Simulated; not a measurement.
Born–Oppenheimer molecular dynamics of BFH$_{4}$ (6 atoms, charge 0, multiplicity 1). It starts at the highest image of a converged band, a first-order saddle point between two minima.

Method: RKS B3LYP/def2-SVP.

| Quantity | Value |
| --- | --- |
| ensemble | NVE (velocity Verlet) |
| time step | 0.5 fs |
| steps asked | 200 |
| starting velocities drawn for | 100 K |
| seed | 5135 |

First frame:

```xyz
6
Properties=species:S:1:pos:R:3
B 0.011 -0.223 0.020
F 0.015 0.048 1.635
H 1.056 0.123 -0.456
H -1.059 0.066 -0.440
H 0.048 -1.518 0.276
H 0.042 -1.022 1.229
```

**Question.** What does the run give?

**Answer.** The run went to its last step.

```yaml
steps_done: 200
time_covered: 100 fs
mean_temperature_over_the_second_half: 371 K
spread_of_the_potential_energy_over_the_second_half: 4.4 meV per atom
mean_potential_energy_of_the_second_half_above_the_start: -23.3 meV per atom
```

The conserved energy stayed within 0.054 meV per atom of its start (net change -0.025 meV per atom), so the integration is sound. The kinetic energy rose, since the run started high on the potential surface and went downhill. It ends in pieces (BH3 + FH), so much of that is their flight and rotation, not heat. A run of 0.1 ps of so small a system gives no equilibrium averages. The orbitals stay closed-shell, which can raise the energy where a bond breaks towards radicals; this wasn't checked here.

**Question.** What happens to the structure?

**Answer.** Between its relaxed ends the band would form B1–H5, F2–H6 and break B1–F2, H5–H6. These pairs go: B1–H5 1.32 → 1.22 Å, F2–H6 1.14 → 0.93 Å, B1–F2 1.64 → 3.26 Å, H5–H6 1.07 → 3.63 Å. In the last frame they stand as after the step (other bonds may differ from the relaxed reactants and products). It ends as BH3 + FH. Pairs count as bonded within 1.25 times the sum of covalent radii (0.12 Å more for H–H). This is one draw of velocities; another would differ in detail.

**Question.** How do temperature and energy run in time?

**Answer.** 
```
time (fs)  T (K)  potential energy less start (eV)  conserved less start (meV/atom)
        0    100                             0.000                             0.00
        5     20                             0.042                             0.04
       10    117                            -0.009                             0.01
       15    239                            -0.072                             0.04
       20    536                            -0.225                             0.02
       25    804                            -0.364                            -0.02
       30    723                            -0.322                            -0.01
       35    617                            -0.267                             0.01
       40    600                            -0.258                             0.00
       45    477                            -0.195                             0.03
       50    444                            -0.178                             0.01
       55    460                            -0.186                            -0.01
       60    375                            -0.142                             0.02
       65    388                            -0.149                             0.03
       70    416                            -0.163                             0.01
       75    343                            -0.126                             0.00
       80    363                            -0.136                            -0.01
       85    347                            -0.128                             0.02
       90    281                            -0.093                             0.04
       95    329                            -0.118                             0.00
      100    326                            -0.117                            -0.03
```

The run took 110 s on 1 thread of Intel(R) Xeon(R) 6975P-C (Granite Rapids), on a shared host, peak memory 0.095 GiB.
